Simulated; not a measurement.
System: 1,1,1-trifluoroethane, C$_{2}$H$_{3}$F$_{3}$, net charge 0, singlet state. SMILES: CC(F)(F)F
Geometry: optimised at B3LYP-D3(BJ)/def2-TZVP.

Wanted: enthalpy of formation at 298 K, in kcal/mol. Conventions: UHF or UKS for open shells; non-relativistic; dispersion terms only where a functional's name holds one; no spin-orbit coupling. First-principles rows: single points at B3LYP-D3(BJ) geometries, with unscaled harmonic terms from B3LYP/6-31G* at its own minima, enthalpies of formation by atomisation with measured atoms.

```json
[
 {"species": "CC(F)(F)F", "coefficient": "+1", "E at HF/STO-3G, Eh": "-370.68690", "E at PBE0/def2-TZVPD, Eh": "-377.35800", "H(298 K) - E, kcal/mol": "36.77"},
 {"species": "C atom", "coefficient": "-2", "E at HF/STO-3G, Eh": "-37.19839", "E at PBE0/def2-TZVPD, Eh": "-37.80543", "H(298 K) - E, kcal/mol": "-"},
 {"species": "F atom", "coefficient": "-3", "E at HF/STO-3G, Eh": "-97.98651", "E at PBE0/def2-TZVPD, Eh": "-99.67703", "H(298 K) - E, kcal/mol": "-"},
 {"species": "H atom", "coefficient": "-3", "E at HF/STO-3G, Eh": "-0.46658", "E at PBE0/def2-TZVPD, Eh": "-0.50104", "H(298 K) - E, kcal/mol": "-"}
]
```

The atoms take no thermal term, since their enthalpies of formation at 0 K are used: the result is the sum of coefficient times E, plus the molecule's thermal term, plus number times (enthalpy of formation minus H(298) - H(0)) over the atoms. Measured values of the atoms (G2/97 table in ASE), kcal/mol:

```csv
atom,number,enthalpy of formation of the gas at 0 K,H(298) - H(0) of the element's standard state
C,2,169.98,0.25
F,3,18.47,1.05
H,3,51.63,1.01
```

Measured values: CRC Handbook, as tabulated in the package chemicals; they hold spin-orbit and core effects, anharmonicity.  Value to compare with, the measured value: -178.0 kcal/mol. 1 Eh = 627.5095 kcal/mol.

Compute it at each level from the table, and compare with the measured value.


- HF/STO-3G: the sum of coefficient times E is -0.93085 Eh, or -584.12 kcal/mol; the thermal terms add 36.77; the atoms' measured terms add 543.58. Result: -3.8 kcal/mol. Its error against the measured value is 174.2 kcal/mol.
- PBE0/def2-TZVPD: the sum of coefficient times E is -1.21293 Eh, or -761.13 kcal/mol; the thermal terms add 36.77; the atoms' measured terms add 543.58. Result: -180.8 kcal/mol. Its error against the measured value is -2.8 kcal/mol.
